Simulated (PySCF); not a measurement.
Species: ethylisocyanate, C3H5NO.
Geometry (PBE0-D3(BJ)/def2-SVP, Å), atoms numbered from 1 in this order:
```
atom  x, y, z in Å
C1    -1.1105   -0.3791    0.0674
C2    -0.1614    0.8052    0.0113
N3     1.2070    0.4299   -0.1243
C4     2.0057   -0.4600   -0.1381
O5     2.8654   -1.2573   -0.1681
H6    -2.1492   -0.0331    0.1761
H7    -1.0440   -0.9797   -0.8523
H8    -0.8751   -1.0314    0.9221
H9    -0.4237    1.4649   -0.8324
H10   -0.2646    1.4218    0.9203
```

The calculation used PySCF 2.14.0, PBE0-D3(BJ)/def2-SVP geometry optimisation, gas phase.

Masses are those of the commonest isotopes; rigid-rotor values at the optimised geometry. The values belong to one conformer with, in the numbering `[CH3:1][CH2:2][N:3]=[C:4]=[O:5]`, C1–C2–N3–C4 -7°.

What are A, B and C (MHz)?

Ia = 31.86, Ib = 177.84, Ic = 203.33 u·Å²; 505379 MHz·u·Å²/I gives A = 15864, B = 2842, C = 2486 MHz.

Classify the top.

A near-prolate asymmetric top; Ray's κ = -0.947.

Is it planar, by Δ = Ic − Ia − Ib?

Not planar: Δ = Ic − Ia − Ib = -6.37 u·Å². For a rigid frame Δ = −2 Σ m c², so Σ m c² = 3.18 u·Å² lies off the ab plane: 3.17 from hydrogen and 0.02 from heavier atoms. The atom farthest from that plane is 0.93 Å away.

Where do the levels up to J = 5 lie, in cm⁻¹?

Above 0(0,0):
J = 1: 1(0,1) 0.1777, 1(1,1) 0.6121, 1(1,0) 0.6240
J = 2: 2(0,2) 0.5329, 2(1,2) 0.9556, 2(1,1) 0.9912, 2(2,1) 2.2944, 2(2,0) 2.2946
J = 3: 3(0,3) 1.0650, 3(1,3) 1.4707, 3(1,2) 1.5420, 3(2,2) 2.8275, 3(2,1) 2.8287, 3(3,1) 5.0292, 3(3,0) 5.0292
J = 4: 4(0,4) 1.7734, 4(1,4) 2.1573, 4(1,3) 2.2761, 4(2,3) 3.5381, 4(2,2) 3.5417, 4(3,2) 5.7404, 4(3,1) 5.7405, 4(4,1) 8.8222, 4(4,0) 8.8222
J = 5: 5(0,5) 2.6571, 5(1,5) 3.0151, 5(1,4) 3.1932, 5(2,4) 4.4261, 5(2,3) 4.4344, 5(3,3) 6.6298, 5(3,2) 6.6298, 5(4,2) 9.7112, 5(4,1) 9.7112, 5(5,1) 13.6736, 5(5,0) 13.6736

Which lines would a microwave search look for?

The dipole components are |μa| = 3.14 D, |μb| = 0.10 D, |μc| = 0.06 D. The squared components, which scale the intensities, stand as 1.00 : 0.00 : 0.00 (a : b : c). Some lines, for components of 0.1 D or more:

| type | branch | J(Ka,Kc) | MHz | lower level (cm⁻¹) |
| --- | --- | --- | --- | --- |
| b | Q | 2(1,1) ← 2(0,2) | 13742 | 0.533 |
| a | R | 3(1,3) ← 2(1,2) | 15443 | 0.956 |
| a | R | 3(2,2) ← 2(2,1) | 15982 | 2.294 |
| b | Q | 5(1,4) ← 5(0,5) | 16071 | 2.657 |
| a | R | 4(0,4) ← 3(0,3) | 21238 | 1.065 |
| a | R | 4(3,1) ← 3(3,0) | 21324 | 5.029 |
| a | R | 4(2,2) ← 3(2,1) | 21376 | 2.829 |
| b | R | 2(1,2) ← 1(0,1) | 23321 | 0.178 |
| a | R | 5(4,2) ← 4(4,1) | 26653 | 8.822 |
| a | R | 5(4,1) ← 4(4,0) | 26653 | 8.822 |
| b | R | 3(1,3) ← 2(0,2) | 28116 | 0.533 |
| b | R | 4(1,4) ← 3(0,3) | 32746 | 1.065 |
| b | Q | 3(2,2) ← 3(1,3) | 40674 | 1.471 |
| b | R | 2(2,1) ← 1(1,0) | 50077 | 0.624 |
| b | R | 3(2,2) ← 2(1,1) | 55048 | 0.991 |
| b | R | 3(2,1) ← 2(1,2) | 56153 | 0.956 |
| b | R | 4(2,3) ← 3(1,2) | 59840 | 1.542 |
| b | Q | 4(3,2) ← 4(2,3) | 66025 | 3.538 |
| b | Q | 4(4,1) ← 4(3,2) | 92389 | 5.740 |
| b | R | 5(3,3) ← 4(2,2) | 92578 | 3.542 |
| b | R | 5(3,2) ← 4(2,3) | 92689 | 3.538 |
| b | R | 4(4,0) ← 3(3,1) | 113712 | 5.029 |
| b | Q | 5(5,0) ← 5(4,1) | 118787 | 9.711 |
| b | R | 5(4,2) ← 4(3,1) | 119041 | 5.740 |
| b | R | 5(5,0) ← 4(4,1) | 145440 | 8.822 |

Stationary, but not proved a minimum. No vibrational averaging or centrifugal distortion is included, and the geometry carries the error of its method. A rigid rotor knows nothing of internal rotation, which can split or shift real lines. Quadrupole hyperfine structure (14N) is left out.

Run time: the PBE0-D3(BJ)/def2-SVP geometry optimisation behind this (10 atoms in its input) took 21 s (wall time) on one thread of Arm Neoverse V1, with a peak memory of 0.38 GiB. The host was shared with other jobs, which can slow a run.
